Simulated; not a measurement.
A run for the program: R-wB97X-V/def2-TZVPPD on NH3 (SMILES N). Files ending in .json are basis or fitting sets from the Basis Set Exchange.

Input:
```yaml
crystal:
  periodic: [false, false, false]
  atoms:
    - {symbol: N, position_ang: [-0.07454182, 0.15972709, 5.43829091]}
    - {symbol: H, position_ang: [0.43951819, -0.55816743, 4.94065533]}
    - {symbol: H, position_ang: [-1.04025544, 0.10268985, 5.13596504]}
    - {symbol: H, position_ang: [0.28595664, 1.05602020, 5.13142582]}
basis:
  gaussian:
    orbitals: def2-TZVPPD.json
hamiltonian:
  xc: {name: wB97X-V}
scf: {lower_state_search: off}
```

The head of its log:

```
WARN dft: RAYON_NUM_THREADS=2 ignored (pool sized by the plan → 2); use --threads N
Functional definition: wB97X-V
these checks for a lower state are left out or cut short: stability, starts, cluster_reference, orbital_swaps, neighbouring_geometries, increment
integrals: 0.01 GiB planned
356 factors; their error is unknown
integrals: 0.05 GiB planned
117 factors; integrals over basis functions are off by at most 7.5e-6 eV
mean field: 0.21 GiB planned
mean field evaluation 1: about -1535.8217 eV, gradient 4.3e1 eV
mean field evaluation 2: about -1536.3374 eV, gradient 3.9e1 eV
```

Task: Predict the final total energy.

Result: -56.5639 hartree.
